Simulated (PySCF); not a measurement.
A side-by-side comparison of computed properties.

First species: tetramethoxymethane, C₅H₁₂O₄.
SMILES with atom numbers: `[CH3:1][O:2][C:3]([O:4][CH3:5])([O:6][CH3:7])[O:8][CH3:9]` (hydrogens: H10, H11, H12 on C1; H13, H14, H15 on C5; H16, H17, H18 on C7; H19, H20, H21 on C9)

Structure used (PBE0-D3(BJ)/def2-SVP), in Å, numbered top down from 1:
```
atom  x, y, z in Å
C1     1.933    0.022    1.346
O2     0.760    0.680    0.930
C3    -0.008    0.009    0.003
O4     0.803   -0.316   -1.062
C5     0.212   -1.101   -2.069
O6    -0.541   -1.161    0.501
C7    -1.478   -1.016    1.541
O8    -1.054    0.832   -0.355
C9    -0.698    2.121   -0.794
H10    1.717   -1.007    1.679
H11    2.336    0.597    2.190
H12    2.679   -0.018    0.537
H13    0.009   -2.123   -1.714
H14   -0.733   -0.655   -2.420
H15    0.927   -1.137   -2.902
H16   -2.417   -0.572    1.177
H17   -1.079   -0.383    2.352
H18   -1.674   -2.023    1.932
H19   -1.614    2.584   -1.185
H20    0.056    2.075   -1.597
H21   -0.299    2.730    0.031
```

Second species: acrylonitrile, C₃H₃N.
SMILES with atom numbers: `[CH2:1]=[CH:2][C:3]#[N:4]` (hydrogens: H5, H6 on C1; H7 on C2)

Cartesian coordinates in Å at the PBE0-D3(BJ)/def2-SVP level; atoms count from 1:
```xyz
7
C3H3N angstrom
C     -1.024    0.262   -0.002
C      0.094   -0.472   -0.038
C      1.402    0.096    0.042
N      2.470    0.543    0.105
H     -0.992    1.350    0.094
H     -2.003   -0.217   -0.067
H      0.053   -1.562   -0.134
```

Levels: CAM-B3LYP/def2-SVPD for dipole moment, HOMO energy, LUMO energy, HOMO–LUMO gap, static isotropic polarisability and electronic spatial extent ⟨r²⟩ about the centre of nuclear charge; TDDFT CAM-B3LYP/def2-SVPD for lowest singlet excitation; TDA CAM-B3LYP/def2-SVPD for lowest triplet excitation (Tamm–Dancoff); ΔSCF CAM-B3LYP/def2-SVPD for vertical ionisation energy. Geometries: PBE0-D3(BJ)/def2-SVP. Each structure is a single optimised conformer of the isolated species, non-relativistic unless stated; the electronic structure was computed with PySCF and density fitting.

Dipoles, sizes and rotational constants follow the conformer. The torsions of the flexible species, by atom-mapped SMILES:
- `[CH3:1][O:2][C:3]([O:4][CH3:5])([O:6][CH3:7])[O:8][CH3:9]`: C1–O2–C3–O4 -54°, O2–C3–O4–C5 175°, O2–C3–O6–C7 65°, O2–C3–O8–C9 53°

Values for the first species:

```
Dipole moment                                                     : 0.00 D
HOMO energy                                                       : -9.52 eV
LUMO energy                                                       : 1.33 eV
HOMO–LUMO gap                                                     : 10.85 eV
Lowest singlet excitation                                         : 8.03 eV
Lowest triplet excitation (Tamm–Dancoff)                          : 7.91 eV
Static isotropic polarisability                                   : 79.7 au
Vertical ionisation energy                                        : 10.22 eV
Electronic spatial extent ⟨r²⟩ about the centre of nuclear charge : 1170 bohr²
```

Question: Estimate the same properties for the second species, and the change in each.

Answer: 
```
                                                         property       first     second  second less first
                                                    dipole moment      0.00 D     4.08 D            +4.08 D
                                                      HOMO energy    -9.52 eV   -9.79 eV           -0.27 eV
                                                      LUMO energy     1.33 eV   -0.64 eV           -1.97 eV
                                                    HOMO–LUMO gap    10.85 eV    9.15 eV           -1.70 eV
                                        lowest singlet excitation     8.03 eV    6.40 eV           -1.63 eV
                         lowest triplet excitation (Tamm–Dancoff)     7.91 eV    3.70 eV           -4.21 eV
                                  static isotropic polarisability     79.7 au    41.5 au           -38.2 au
                                       vertical ionisation energy    10.22 eV   10.87 eV           +0.65 eV
electronic spatial extent ⟨r²⟩ about the centre of nuclear charge  1170 bohr²  281 bohr²         -889 bohr²
```

On the first: The vertical singlet–triplet gap S1 − T1 is 0.12 eV (TDDFT singlet less Tamm–Dancoff triplet). The polarisability is 11.81 Å³ as a volume (1 au = 0.148185 Å³), or 1.08 au for each of the 74 electrons.

On the second: The principal polarisabilities are 27.5, 35.7 and 61.4 au; their mean is the isotropic value. S1 lies 2.75 eV below the HOMO–LUMO gap; its leading configuration is HOMO→LUMO, weight 0.88.

Cost: of two timed runs behind this (TDDFT CAM-B3LYP/def2-SVPD; inputs of 7 to 21 atoms), the shorter took 11 s of wall time and the longer 6.3 min, on one thread (processor not recorded).
